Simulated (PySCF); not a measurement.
Molecule: 2-methoxyethanol, C3H8O2.

Atoms are numbered as in `[CH3:1][O:2][CH2:3][CH2:4][OH:5]` (H(Xn): hydrogen on atom n).

Geometry PBE0-D3(BJ)/def2-SVP throughout; GIAO in PySCF 2.14, gas phase, one conformer, non-relativistic; equivalent atoms averaged; basis pcSseg-2.

Q: How do the absolute shieldings σ depend on the functional? (ppm; last column core-seconds on shared hosts with different chips, so compare them loosely; the GGAs took longer than the global hybrids here, which isn't the general rule, and the cause wasn't traced)

A: 
```tsv
functional	kind	C3	C4	C1	O5	O2	H(C4)	H(C1)	H(C3)	H(O5)	core-s
HF	Hartree–Fock	121.5	132.4	136.1	324.1	341.2	28.42	28.51	28.69	29.62	13
LDA	LDA	96.0	111.0	115.9	303.1	307.9	26.88	27.19	27.27	29.03	26
PBE	GGA	97.6	111.0	115.9	297.5	300.4	27.38	27.66	27.76	29.60	34
BLYP	GGA	92.1	105.4	111.1	292.3	293.6	27.56	27.82	27.95	29.70	32
BP86	GGA	97.7	111.0	115.7	297.8	301.5	27.46	27.73	27.82	29.67	32
OPBE	GGA	106.7	118.4	122.9	303.1	306.0	27.49	27.80	27.85	29.69	33
KT2	GGA	102.6	115.5	120.2	295.5	300.8	27.42	27.69	27.77	29.65	34
KT3	GGA	103.2	114.9	120.0	294.8	297.5	27.64	27.92	28.00	29.81	48
B97-D	GGA	98.9	111.4	116.4	297.4	300.3	27.64	27.89	27.99	29.74	33
B3LYP	global hybrid	99.0	112.0	117.1	301.4	306.5	27.73	27.94	28.08	29.66	23
PBE0	global hybrid	105.7	118.6	122.8	307.8	315.0	27.65	27.87	27.98	29.59	23
mPW1PW91	global hybrid	105.3	118.0	122.2	307.3	314.7	27.71	27.93	28.03	29.64	23
WP04	global hybrid	93.6	105.1	110.1	294.5	297.1	28.16	28.39	28.42	29.75	24
B97-2	global hybrid	105.9	118.1	122.5	306.0	312.3	27.77	27.99	28.09	29.71	22
BHandHLYP	global hybrid	107.9	120.3	124.7	311.5	321.5	27.97	28.13	28.28	29.59	22
CAM-B3LYP	range-separated hybrid	103.0	116.2	121.0	309.0	316.5	27.70	27.89	28.04	29.55	30
wB97X-D	range-separated hybrid	106.3	119.1	123.2	309.6	318.3	27.80	27.99	28.10	29.70	29
LC-wPBE	range-separated hybrid	110.9	123.6	127.4	318.7	329.1	27.77	27.96	28.07	29.66	39
```

Q: Which nucleus moves most, in ppm?

A: O2 (ether oxygen): from 293.6 ppm with BLYP to 341.2 ppm with HF. The smallest spread is 0.77 ppm, at H(O5). Proton shifts span only some 12 ppm, so a few tenths of a ppm matter as much there as several ppm in carbon.

Hardware used for the timed runs behind this: one thread of Intel Xeon 6975P-C (where recorded). Some machines were shared with other jobs.
